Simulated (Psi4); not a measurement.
**CH5Al (AlH2Me): CEPA(0)/cc-pVDZ-F12**

Aim: the energy difference between two shapes of CH5Al (AlH2Me) at CEPA(0)/cc-pVDZ-F12, from 2 runs. 

The results are computed with Psi4 1.11.

## Step 1: The system as given

CH5Al: 7 atoms, total charge 0, spin state singlet. SMILES: `[H][Al]([H])[CH3]`. The shape comes from GFN2-xTB, which is rough for such elements, and wasn't checked as a minimum.

Bond lengths: Al1–C4 1.985 Å, Al1–H2 1.551 Å, Al1–H3 1.551 Å, C4–H5 1.097 Å, C4–H6 1.098 Å, C4–H7 1.098 Å. Angles: Al1–C4–H5 113.2°, Al1–C4–H6 112.2°, Al1–C4–H7 112.2°, H2–Al1–C4 123.8°, H3–Al1–C4 123.7°, H5–C4–H6 106.1°, H5–C4–H7 105.9°, H6–C4–H7 106.7°, H2–Al1–H3 112.5°.

## Step 2: The energy at CEPA(0)/cc-pVDZ-F12

Contents of ch5al.json:

```json
{
 "schema_name": "qcschema_input",
 "schema_version": 1,
 "molecule": {
  "schema_name": "qcschema_molecule",
  "schema_version": 2,
  "symbols": ["Al", "H", "H", "C", "H", "H", "H"],
  "geometry": [1.00578783, 1.7498486, -0.00536682, 3.92989335, 1.94779741, 0.07458749, -0.29683818, 4.37586871, -0.06202081, -0.86322689, -1.501463, -0.00519675, -1.09341443, -2.31272242, -1.89936373, -2.77646121, -1.30445905, 0.77257673, 0.09427844, -2.95485136, 1.12476499],
  "molecular_charge": 0,
  "molecular_multiplicity": 1,
  "fix_com": true,
  "fix_orientation": true
 },
 "driver": "energy",
 "model": {
  "method": "cepa(0)",
  "basis": "cc-pVDZ-F12"
 },
 "keywords": {
  "scf_type": "pk",
  "freeze_core": true
 }
}
```

The run is started by

```
psi4 --qcschema ch5al.json -n 1 --memory 1600MB
```

stdout:

```text
Psi4 1.11 release

   => Loading Basis Set <=

    Name: CC-PVDZ-F12
    Role: ORBITAL
    Keyword: BASIS

         ---------------------------------------------------------
                                   SCF
                              RHF Reference
                        1 Threads,   1525 MiB Core
         ---------------------------------------------------------

  ==> Geometry <==

    Molecular point group: c1
    Full point group: C1

    Geometry (in Bohr), charge = 0, multiplicity = 1:

       Center              X                  Y                   Z               Mass
    ------------   -----------------  -----------------  -----------------  -----------------
         AL           1.005787830000     1.749848600000    -0.005366820000    26.981538530000
         H            3.929893350000     1.947797410000     0.074587490000     1.007825032230
         H           -0.296838180000     4.375868710000    -0.062020810000     1.007825032230
         C           -0.863226890000    -1.501463000000    -0.005196750000    12.000000000000
         H           -1.093414430000    -2.312722420000    -1.899363730000     1.007825032230
         H           -2.776461210000    -1.304459050000     0.772576730000     1.007825032230
         H            0.094278440000    -2.954851360000     1.124764990000     1.007825032230

  Running in c1 symmetry.

  Rotational constants: A =      2.60779  B =      0.30478  C =      0.28724 [cm^-1]
  Rotational constants: A =  78179.63928  B =   9136.95211  C =   8611.27791 [MHz]
  Nuclear repulsion =   50.267355857641746

  Charge       = 0
  Multiplicity = 1
  Electrons    = 24
  Nalpha       = 12
  Nbeta        = 12

  ==> Algorithm <==

  SCF Algorithm Type is PK.
  DIIS enabled.
  MOM disabled.
  Fractional occupation disabled.
  Guess Type is SAD.
  Energy threshold   = 1.00e-08
  Density threshold  = 1.00e-08
  Integral threshold = 1.00e-12

  ==> Primary Basis <==

  Basis Set: CC-PVDZ-F12
    Blend: CC-PVDZ-F12
    Number of shells: 52
    Number of basis functions: 114
    Number of Cartesian functions: 119
    Spherical Harmonics?: true
    Max angular momentum: 2

  ==> Integral Setup <==

  Using in-core PK algorithm.
   Calculation information:
      Number of atoms:                   7
      Number of AO shells:              52
      Number of primitives:            127
      Number of atomic orbitals:       119
      Number of basis functions:       114

      Integral cutoff                 1.00e-12
      Number of threads:                 1

  Performing in-core PK
  Using 42974580 doubles for integral storage.
  We computed 922024 shell quartets total.
  Whereas there are 950131 unique shell quartets.

  ==> DiskJK: Disk-Based J/K Matrices <==

    J tasked:                  Yes
    K tasked:                  Yes
    wK tasked:                  No
    Memory [MiB]:             1144
    Schwarz Cutoff:          1E-12

  Minimum eigenvalue in the overlap matrix is 5.9105894861E-04.
  Reciprocal condition number of the overlap matrix is 7.3172801685E-05.
    Using symmetric orthogonalization.

  ==> Pre-Iterations <==

  SCF Guess: Superposition of Atomic Densities via on-the-fly atomic UHF (no occupation information).

   -------------------------
    Irrep   Nso     Nmo
   -------------------------
     A        114     114
   -------------------------
    Total     114     114
   -------------------------

  ==> Iterations <==

                        Total Energy        Delta E     RMS |[F,P]|

   @RHF iter SAD:  -281.84528832554457   -2.81845e+02   0.00000e+00
   @RHF iter   1:  -282.61158434271937   -7.66296e-01   3.61958e-03 DIIS/ADIIS
   @RHF iter   2:  -282.68588935614650   -7.43050e-02   1.67107e-03 DIIS/ADIIS
   @RHF iter   3:  -282.70455269267148   -1.86633e-02   2.24705e-04 DIIS/ADIIS
   @RHF iter   4:  -282.70543060281523   -8.77910e-04   4.57230e-05 DIIS
   @RHF iter   5:  -282.70546856632501   -3.79635e-05   9.60791e-06 DIIS
   @RHF iter   6:  -282.70547040819088   -1.84187e-06   1.76083e-06 DIIS
   @RHF iter   7:  -282.70547047010757   -6.19167e-08   3.06062e-07 DIIS
   @RHF iter   8:  -282.70547047221527   -2.10770e-09   7.37320e-08 DIIS
   @RHF iter   9:  -282.70547047234732   -1.32047e-10   1.38524e-08 DIIS
   @RHF iter  10:  -282.70547047235118   -3.86535e-12   2.17381e-09 DIIS
  Energy and wave function converged.

  ==> Post-Iterations <==

    Orbital Energies [Eh]
    ---------------------

    Doubly Occupied:

       1A    -58.455242     2A    -11.197507     3A     -4.872726
       4A     -3.188161     5A     -3.185365     6A     -3.184423
       7A     -0.919059     8A     -0.553065     9A     -0.539690
      10A     -0.537938    11A     -0.419398    12A     -0.413887

    Virtual:

      13A      0.022344    14A      0.032570    15A      0.040287
      16A      0.044925    17A      0.071583    18A      0.103579
      19A      0.108801    20A      0.109294    21A      0.134515
      22A      0.167160    23A      0.187573    24A      0.195679
      25A      0.237746    26A      0.249074    27A      0.310830
      28A      0.330564    29A      0.333613    30A      0.344530
      31A      0.346140    32A      0.368579    33A      0.416166
      34A      0.421477    35A      0.424549    36A      0.489759
      37A      0.506855    38A      0.507686    39A      0.575538
      40A      0.616251    41A      0.624526    42A      0.665789
      43A      0.718916    44A      0.726412    45A      0.737368
      46A      0.761953    47A      0.802690    48A      0.812093
      49A      0.874606    50A      0.888131    51A      0.966640
      52A      0.972572    53A      0.982794    54A      1.018259
      55A      1.069033    56A      1.072557    57A      1.099163
      58A      1.109605    59A      1.115231    60A      1.164793
      61A      1.188045    62A      1.204217    63A      1.216535
      64A      1.220332    65A      1.314941    66A      1.327381
      67A      1.368474    68A      1.397944    69A      1.417240
      70A      1.439219    71A      1.458561    72A      1.540348
      73A      1.636242    74A      2.357056    75A      2.585860
      76A      2.600856    77A      2.760197    78A      2.912319
      79A      2.921152    80A      2.973947    81A      3.007991
      82A      3.031525    83A      3.042304    84A      3.114706
      85A      3.141792    86A      3.173322    87A      3.174232
      88A      3.200364    89A      3.201765    90A      3.221158
      91A      3.259114    92A      3.262476    93A      3.344272
      94A      3.361424    95A      3.445590    96A      3.496861
      97A      3.600889    98A      3.660942    99A      3.674213
     100A      3.942573   101A      4.435691   102A      4.441269
     103A      4.474285   104A      4.522256   105A      4.565475
     106A      4.704117   107A      4.789419   108A      7.606220
     109A      9.752897   110A      9.859470   111A      9.864243
     112A     17.734788   113A     17.799588   114A     17.834508

    Final Occupation by Irrep:
              A
    DOCC [    12 ]
    NA   [    12 ]
    NB   [    12 ]

  @RHF Final Energy:  -282.70547047235118

   => Energetics <=

    Nuclear Repulsion Energy =             50.2673558576417463
    One-Electron Energy =                -491.0127300132318737
    Two-Electron Energy =                 158.0399036832389470
    Total Energy =                       -282.7054704723511804

Computation Completed

Properties will be evaluated at   0.000000,   0.000000,   0.000000 [a0]

Properties computed using the SCF density matrix

 Multipole Moments:

 ------------------------------------------------------------------------------------
     Multipole            Electronic (a.u.)      Nuclear  (a.u.)        Total (a.u.)
 ------------------------------------------------------------------------------------

 L = 1.  Multiply by 2.5417464519 to convert [e a0] to [Debye]
 Dipole X            :         -7.9106779            7.7533384           -0.1573395
 Dipole Y            :        -13.7659157           13.4908871           -0.2750286
 Dipole Z            :          0.0842436           -0.0904045           -0.0061609
 Magnitude           :                                                    0.3169139

 ------------------------------------------------------------------------------------

	total time  =          3 seconds =       0.05 minutes
 MINTS: Wrapper to libmints.

   Calculation information:
      Number of threads:                 1
      Number of atoms:                   7
      Number of AO shells:              52
      Number of SO shells:              52
      Number of primitives:            127
      Number of atomic orbitals:       119
      Number of basis functions:       114

      Number of irreps:                  1
      Integral cutoff                 1.00e-12
      Number of functions per irrep: [ 114 ]

 OEINTS: Overlap, kinetic, potential, dipole, and quadrupole integrals
         stored in file 35.

      Computing two-electron integrals...done
      Computed 20299297 non-zero two-electron integrals.
        Stored in file 33.

        ==> Transform all two-electron integrals <==

	Presorting SO-basis two-electron integrals.
	Sorting File: SO Ints (nn|nn) nbuckets = 1
	Constructing frozen core operators
	Starting first half-transformation.
	Sorting half-transformed integrals.
	First half integral transformation complete.
	Starting second half-transformation.
	Two-electron integral transformation complete.

	total time  =          4 seconds =       0.07 minutes

        **********************************************************
        *                                                        *
        *                   CCSD Integral Sort                   *
        *                                                        *
        **********************************************************

        CC integral sort will use                   1263.15 mb

        Number of (ab|cd) temporary files:                2
        Number of (ab|ci) temporary files:                3
        Starting temporary file number:                 270

        Initial sort........done.

        Sort (IJ|KL)........done.
        Sort (IJ|KA) 1/2....done.
        Sort (IJ|KA) 2/2....done.
        Sort (IA|JB)........done.
        Sort (IJ|AB)........done.
        Sort (IA|BC) 1/3....done.
        Sort (IA|BC) 2/3....done.
        Sort (IA|BC) 3/3....done.
        Sort (AB|CD) 1/2....done.
        Sort (AB|CD) 2/2....done.

	total time  =          2 seconds =       0.03 minutes

        *******************************************************
        *                                                     *
        *                       CEPA(0)                       *
        *        Coupled Electron Pair Approximation          *
        *                  (Linearized CCSD)                  *
        *                                                     *
        *                                                     *
        *******************************************************

  ==> Input parameters <==

        Freeze core orbitals?                 yes
        Use frozen natural orbitals?           no
        r_convergence:                  1.000e-07
        e_convergence:                  1.000e-06
        Number of DIIS vectors:                 8
        Number of frozen core orbitals:         6
        Number of active occupied orbitals:     6
        Number of active virtual orbitals:    102
        Number of frozen virtual orbitals:      0

  ==> Memory <==

        available memory =                           1525.88 mb
        minimum memory requirements for QCISD =         8.75 mb
        (T) algorithm:                                  5.90 mb (low-memory)
        memory requirements for QCISD(T) =              5.90 mb

  ==> Define tiling <==

        v(ab,cd) diagrams will be evaluated in   1 blocks.
        v(ab,ci) diagrams will be evaluated in   1 blocks over ov2.
        v(ab,ci) diagrams will be evaluated in   1 blocks over ov.

  Allocate cpu memory (   219.28 mb).....done.
  Initialize cpu memory..................done.

  Begin CEPA(0) iterations

   Iter  DIIS          Energy       d(Energy)          |d(T)|     time
      0   0 1   -0.2496295304   -0.2496295304    0.2780329441        0
      1   1 1   -0.2785657296   -0.0289361992    0.0612600177        1
      2   2 1   -0.2911130372   -0.0125473076    0.0230827164        0
      3   3 1   -0.2929949499   -0.0018819128    0.0061566305        0
      4   4 1   -0.2931260845   -0.0001311345    0.0026364379        0
      5   5 1   -0.2931517998   -0.0000257153    0.0007812521        0
      6   6 1   -0.2931538977   -0.0000020979    0.0002760301        1
      7   7 1   -0.2931541419   -0.0000002442    0.0001012786        0
      8   8 1   -0.2931541763   -0.0000000344    0.0000393725        0
      9   8 2   -0.2931541814   -0.0000000051    0.0000165400        0
     10   8 3   -0.2931541823   -0.0000000009    0.0000068101        1
     11   8 4   -0.2931541825   -0.0000000002    0.0000023572        0
     12   8 5   -0.2931541825   -0.0000000000    0.0000008706        0
     13   8 6   -0.2931541825   -0.0000000000    0.0000003674        0
     14   8 7   -0.2931541825   -0.0000000000    0.0000001999        1
     15   8 8   -0.2931541825   -0.0000000000    0.0000001057        0
     16   8 1   -0.2931541825   -0.0000000000    0.0000000484        0

  CEPA(0) iterations converged!

  CEPA(0) variational energy:      -0.293154182492
  CEPA(0) transition energy:       -0.293154182098

        OS SCS-MP2 correlation energy:          -0.247038149574
        SS SCS-MP2 correlation energy:          -0.014588135246
        SCS-MP2 correlation energy:             -0.261626284820
      * SCS-MP2 total energy:                 -282.967096757171

        OS MP2 correlation energy:              -0.205865124645
        SS MP2 correlation energy:              -0.043764405739
        MP2 correlation energy:                 -0.249629530384
      * MP2 total energy:                     -282.955100002735

        OS CEPA(0) correlation energy:          -0.249652662617
        SS CEPA(0) correlation energy:          -0.043501519482
        CEPA(0) correlation energy:             -0.293154182492
      * CEPA(0) total energy:                 -282.998624654843

  Total time for CEPA(0) iterations:       2.79 s (user)
                                        0.70 s (system)
                                           4 s (total)

  Time per iteration:                   0.17 s (user)
                                        0.04 s (system)
                                        0.25 s (total)

	total time  =          4 seconds =       0.07 minutes

    Psi4 run time: 0:00:15.51
```

The result, in JSON:

```text
{
 "driver": "energy",
 "model": {
  "method": "cepa(0)",
  "basis": "cc-pVDZ-F12"
 },
 "success": true,
 "return_result": -282.998624654843,
 "properties": {
  "calcinfo_nbasis": 114,
  "calcinfo_nmo": 114,
  "calcinfo_nalpha": 12,
  "calcinfo_nbeta": 12,
  "calcinfo_natom": 7,
  "nuclear_repulsion_energy": 50.267355857641746,
  "return_energy": -282.998624654843,
  "scf_one_electron_energy": -491.0127300132319,
  "scf_two_electron_energy": 158.03990368323895,
  "scf_dipole_moment": [-0.15733948376774443, -0.2750285817094422, -0.006160878071231363],
  "scf_total_energy": -282.7054704723512,
  "scf_iterations": 10,
  "mp2_same_spin_correlation_energy": -0.04376440573924158,
  "mp2_opposite_spin_correlation_energy": -0.205865124644644,
  "mp2_singles_energy": 0.0,
  "mp2_doubles_energy": -0.24962953038388558,
  "mp2_correlation_energy": -0.24962953038388558,
  "mp2_total_energy": -282.9551000027351
 }
}
```

Wall time 16 s (1 thread of AMD EPYC 9R45 (Zen 5), shared host); peak memory 1.4 GiB.

[end of part 1 of 2]
